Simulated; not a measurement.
Input (FCI/STO-3G):

Input:
```yaml
crystal:
  periodic: [false, false, false]
  atoms:
    - {symbol: C, position_ang: [0.05713489, 0.62201518, 0.05144694]}
    - {symbol: N, position_ang: [-0.00528734, -0.81344612, 0.05212403]}
    - {symbol: H, position_ang: [-0.94857585, 1.06891843, 0.03510111]}
    - {symbol: H, position_ang: [-0.51054075, -1.09359063, -0.79570070]}
    - {symbol: H, position_ang: [0.58587122, 0.98412688, 0.93348780]}
    - {symbol: H, position_ang: [0.56744742, 1.00257708, -0.84643810]}
basis:
  gaussian:
    orbitals: STO-3G
magnetization: {spin_polarized: true, initial_magnetization: 1}
correlation: {method: fci, electrons: outside_noble_gas}
```

End of the output:

```
Functional definition: HF
integrals: 0.00 GiB planned
227 factors; integrals over basis functions are off by at most 2.3e-8 eV
mean field: 0.04 GiB planned
mean field evaluation 1: about -2540.9197 eV, gradient 1.1e1 eV
mean field evaluation 2: about -2541.0165 eV, gradient 1.1e1 eV
mean field evaluation 4: about -2542.1137 eV, gradient 1.1e0 eV
mean field evaluation 8: about -2542.1319 eV, gradient 1.7e-2 eV
mean field -2542.13189144 eV, -93.4216238916 hartree, gradient 2.5e-6 eV, S^2 0.758443; 0 other end points of the search recorded, 0 dependent functions left out
mean field evaluation 16: about -2542.0593 eV, gradient 2.0e-1 eV
2 core orbitals not correlated
reference -2542.05931557 eV, -93.4189567775 hartree; 7, 6 occupied and 5, 6 virtual orbitals, 227 factors
configuration interaction: 0.24 GiB planned
state -2545.21026804 eV, -93.5347521452 hartree
Total energy: -2545.21026804 eV, -93.5347521452 hartree
```
